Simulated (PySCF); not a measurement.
A molecule has these computed properties:

```
Property                                                                                             Value
----------------------------------------------------------------------------------------------  ----------
mean static polarisability (PBE/def2-TZVPD, PySCF; gas phase, geometry r2SCAN-D4/def2-TZVP)     24.4 bohr³
highest occupied level (PBE/def2-TZVPD, PySCF; gas phase, geometry B3LYP-D3(BJ)/def2-TZVP)       -15.23 eV
orbital gap (M06-2X/def2-TZVPD, PySCF; gas phase, geometry r2SCAN-D4/def2-TZVP)                   10.22 eV
highest occupied level (ωB97X/def2-TZVPD, PySCF; gas phase, geometry B3LYP-D3(BJ)/def2-TZVP)     -19.21 eV
highest occupied level (M06-2X/def2-TZVPD, PySCF; gas phase, geometry r2SCAN-D4/def2-TZVP)       -18.16 eV
mean static polarisability (M06-2X/def2-TZVPD, PySCF; gas phase, geometry r2SCAN-D4/def2-TZVP)  22.9 bohr³
highest occupied level (B3LYP/def2-TZVPD, PySCF; gas phase, geometry r2SCAN-D4/def2-TZVP)        -16.54 eV
orbital gap (PBE/def2-TZVPD, PySCF; gas phase, geometry r2SCAN-D4/def2-TZVP)                       5.42 eV
orbital gap (PBE/def2-TZVPD, PySCF; gas phase, geometry B3LYP-D3(BJ)/def2-TZVP)                    5.40 eV
```

Q: To which candidate do these values belong?
A. H3OSi+ (SMILES [OH+]=[SiH2])
B. C2H6O (SMILES CCO)
C. H2ISi+ (SMILES [SiH2+]I)
D. CH7GaO (SMILES O.[CH3][GaH2])

A: A, H3OSi+ (SMILES [OH+]=[SiH2]). The others differ: C2H6O (SMILES CCO) has highest occupied level -6.25 eV (PBE/def2-TZVPD, PySCF) and highest occupied level -10.42 eV (ωB97X/def2-TZVPD, PySCF); H2ISi+ (SMILES [SiH2+]I) has mean static polarisability 53.5 bohr³ (PBE/def2-TZVPD, PySCF; gas phase, geometry B3LYP-D3(BJ)/def2-TZVP) and highest occupied level -12.74 eV (PBE/def2-TZVPD, PySCF); CH7GaO (SMILES O.[CH3][GaH2]) has highest occupied level -6.13 eV (PBE/def2-TZVPD, PySCF; gas phase, geometry ωB97X-D3(BJ)/def2-SVP) and mean static polarisability 58.8 bohr³ (PBE/def2-TZVPD, PySCF; gas phase, geometry ωB97X-D3(BJ)/def2-SVP).
